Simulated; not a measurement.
Born–Oppenheimer molecular dynamics of BH₃N (5 atoms, charge 0, multiplicity 2). It starts at the highest image of a converged band, a first-order saddle point between two minima.

Computed with UKS PBE0-D4/def2-TZVP.

| Item | Value |
| --- | --- |
| ensemble | NVE (velocity Verlet) |
| time step | 0.5 fs |
| steps asked | 200 |
| starting velocities drawn for | 300 K |
| seed | 12372 |

First frame:

```xyz
5
Properties=species:S:1:pos:R:3
B -0.249 -0.599 0.150
N 0.415 0.475 -0.269
H -0.425 -1.359 1.052
H -0.583 0.079 -0.974
H 0.890 1.330 -0.001
```

(1) What does the run give?

(2) What happens to the structure?

(3) How do temperature and energy run in time?

Results:

(1) All steps were run.

```yaml
steps_done: 200
time_covered: 100 fs
mean_temperature_over_the_second_half: 2471 K
spread_of_the_potential_energy_over_the_second_half: 52.1 meV per atom
mean_potential_energy_of_the_second_half_above_the_start: -168.7 meV per atom
```

The conserved energy stayed within 1.1 meV per atom of its start (net change -0.61 meV per atom), so the integration is sound. The kinetic energy rose, since the run started high on the potential surface and went downhill. A run of 0.1 ps of so small a system gives no equilibrium averages.

(2) Between its relaxed ends the band would form N2–H4 and break B1–H4. These pairs go: N2–H4 1.28 → 1.07 Å, B1–H4 1.35 → 2.36 Å. In the last frame they stand as after the step (other bonds may differ from the relaxed reactants and products). It ends as one piece, BH3N. Pairs count as bonded within 1.25 times the sum of covalent radii (0.12 Å more for H–H). The details hang on the random start.

(3) 
```csv
time (fs),T (K),potential energy less start (eV),conserved less start (meV/atom)
0,300,0.000,0.00
3,188,0.045,0.24
6,919,-0.238,0.30
9,2814,-0.975,-0.02
12,4260,-1.540,-0.87
15,2951,-1.027,0.22
18,3467,-1.233,-0.97
21,3091,-1.085,-0.58
24,2071,-0.685,0.27
27,2291,-0.776,-0.70
30,1827,-0.591,0.29
33,2518,-0.860,-0.01
36,3537,-1.256,-0.17
39,3771,-1.344,0.34
42,3292,-1.163,-0.48
45,1922,-0.628,0.24
48,2011,-0.666,-0.52
51,2720,-0.943,-0.99
54,2030,-0.671,0.01
57,1362,-0.415,-0.70
60,940,-0.249,-0.14
63,2642,-0.910,-0.34
66,3888,-1.396,-0.91
69,3025,-1.056,0.01
72,2648,-0.911,-0.12
75,2411,-0.819,-0.09
78,2278,-0.766,0.13
81,2829,-0.984,-0.61
84,2438,-0.829,0.00
87,2772,-0.961,-0.47
90,2592,-0.891,-0.45
93,2087,-0.693,-0.01
96,2226,-0.748,-0.12
99,3443,-1.223,-0.91
```

The run took 2.3 min on 2 threads of AMD EPYC 7R13 Processor (Zen 3), on a shared host, peak memory 0.15 GiB.
